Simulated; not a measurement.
Rock-salt NbC, treated with r²SCANh (plane waves, PAW).

The input as run:

Input:
```yaml
crystal:
  lattice:
    - [0.0, 2.228305517, 2.228305517]
    - [2.228305517, 0.0, 2.228305517]
    - [2.228305517, 2.228305517, 0.0]
  atoms:
    - { symbol: Nb, position: [0.0, 0.0, 0.0] }
    - { symbol: C, position: [0.5, 0.5, 0.5] }
basis:
  ecutwfc: 520
  ecutrho_ratio: 4
  xc_grid: 3
kpoints:
  mp_grid: { grid: [10, 10, 10] }
hamiltonian:
  xc: r2scanh
  dispersion: none
  pseudopotentials: { kind: paw }
scf:
  occupations: { method: fermi_dirac, width: 0.05 }
  convergence: { dr2_threshold: 0.0000000002 }
output:
  forces: true
  stress: true
  eigenvalues: true
```

From the output:

```
WARN output.stress: scf.exx.energy_threshold = 1e-6 eV is looser than the 2e-8 eV advised for a stress under a hybrid functional (1e-8 eV for each atom of the …
Crystal: 2 atoms, lattice volume = 22.129 Å³
Basis set: ecut = 520 eV, 609 PW (Γ), exchange–correlation on 72×72×72 points (27 copies of the dense FFT grid, shifted against one another)
Bands: 13, of which v1, the nominal top of the filled ones, is band 9 counted from 1 (8 counted from 0)
Symmetry: 48 space group operations
Space group: Fm-3m (ITA 225), of the structure as read, at distance tolerance 2.8e-5 Å
k-points: 47 of 1000
Functional: x = r2scan, c = r2scan; τ floored in thin density (d = 2e-4 eV/Å³), warm-up for x = 0.9 r2scan + 0.1 exact, c = r2scan; τ floored in thin density (d = 2e-4 eV/Å³)
SCF iter   1: F=—  HF=-4816.572567 eV  |F-HF|=—  |Δ(HF+E_count)|=         —  Δρ=1.50e-2  dr2=6.20e-2  dr2_τ=1.60e-1
SCF iter   2: F=—  HF=-4816.586091 eV  |F-HF|=—  |Δ(HF+E_count)|=   1.35e-2  Δρ=1.09e-2  dr2=2.68e-2  dr2_τ=7.12e-3
  ...
SCF 1 converged in 9 iterations: F = -4816.580948 eV  dr2 = 4.20e-12
Crystal: 2 atoms, lattice volume = 22.129 Å³
Initial density: handed on by an earlier stage of this run
Functional: x = 0.9 r2scan + 0.1 exact, c = r2scan; τ floored in thin density (d = 2e-4 eV/Å³)
Crystal: 2 atoms, lattice volume = 22.129 Å³
SCF iter   4: F=—  HF=-4816.129695 eV  |F-HF|=—  |Δ(HF+E_count)|=  1.92e-10  Δρ=5.37e-7  dr2=4.82e-10  dr2_τ=3.69e-11
SCF iter   5: F=-4816.129695 eV  HF=-4816.129695 eV  |F-HF|=3.55e-11  |Δ(HF+E_count)|=   2.32e-9  Δρ=4.41e-7  dr2=7.74e-11  dr2_τ=4.41e-12
SCF 3 converged in 5 iterations: F = -4816.129695 eV  dr2 = 7.74e-11
Free energy (F): -4816.129695 eV
Internal energy: -4816.127366 eV  (E = F + TS)
E sigma→0 (E₀):  -4816.128530 eV
Fermi energy:    18.977190 eV
--- Forces (eV/Å), atoms counted from 1 ---
  atom   1  Nb    -0.00000000    -0.00000000     0.00000000
  atom   2  C      0.00000000    -0.00000000    -0.00000000
--- Stress (GPa, compression-positive) ---
        2.846423       0.000000      -0.000000
       -0.000000       2.846423      -0.000000
        0.000000       0.000000       2.846423
  P = ⅓ Tr σ = 2.8464 GPa (28.464 kbar)
```

The cell is one volume of an energy–volume scan, off the minimum.

The PAW data were made under PBE.

Note: the run has no spin polarisation, so it can have missed a magnetic state. Note: the run warned that the count of filled bands differs between k points.

Cost on a shared machine: about 110 core-seconds (a rough figure).
